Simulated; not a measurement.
System: BiOI (P4/nmm, No. 129). Method: PBE+SOC (PAW).

Run with plane-wave cutoff 520 eV, 8×8×4 k mesh (along the axes of the cell as run), Fermi–Dirac smearing 0.01 eV, PAW data made under PBE.

Cell (measured lattice):

BiIO has the tetragonal space group P4/nmm, origin choice 1 (No. 129), Pearson symbol tP6. Lattice parameters: a = 3.994 Å, b = 3.994 Å, c = 9.155 Å, α = 90.00°, β = 90.00°, γ = 90.00°. Bi on 2c is coordinated by 4 O at 2.342 Å and 4 I at 3.369 Å. O on 2a is surrounded by 4 Bi at 2.342 Å (tetrahedral). I on 2c is coordinated by 4 Bi at 3.369 Å. (Neighbours: up to the widest gap in distance over summed covalent radii, below 1.35, at either atom; cation-cation and far metal-metal contacts left out.)

Give the computed band gap, smallest direct gap on the k points sampled and Γ–Γ gap.


- band gap = 1.19 eV (indirect)
- smallest direct gap on the k points sampled = 1.25 eV
- Γ–Γ gap = 1.53 eV

Note: cell and atoms aren't relaxed at this level (largest force component 0.37 eV/Å, pressure 3.2 GPa).

The computed numbers hold no vibrational or temperature effects.

The program is a first-principles code.
